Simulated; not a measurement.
Species: P2, charge 1, doublet. P2+ (parent SMILES P#P, doublet).
B3LYP-D3(BJ)/def2-TZVP minimum from the program:
```
P
P 1 1.9762
```
Charge +1, spin multiplicity 2.

Total energies in cc-pV(Q+d)Z, 9 correlated electrons, 10 frozen orbitals. Open shells are spin-unrestricted; no spin-orbit coupling. Cores are frozen in correlated methods. No relativity. The UHF reference of P2+ (parent SMILES P#P, doublet) is spin-contaminated (<S^2> up to 0.43 over the pure value in the sets run). Its determinant is a minimum of the SCF energy.

```json
[
 {"method": "HF", "program": "unnamed code", "energy (Eh)": "-681.16585", "minus CCSDT(Q) (mEh)": "286.69"},
 {"method": "MP2", "program": "unnamed code", "energy (Eh)": "-681.38591", "minus CCSDT(Q) (mEh)": "66.63"},
 {"method": "CCSD", "program": "unnamed code", "energy (Eh)": "-681.42975", "minus CCSDT(Q) (mEh)": "22.79"},
 {"method": "CCSD(T)", "program": "unnamed code", "energy (Eh)": "-681.44814", "minus CCSDT(Q) (mEh)": "4.40"},
 {"method": "CCSDT(Q)", "program": "unnamed code", "energy (Eh)": "-681.45254", "minus CCSDT(Q) (mEh)": "0.00"}
]
```

Rough core times of the program's runs on a shared machine: CCSD(T) 2 min, CCSDT(Q) 30 min.
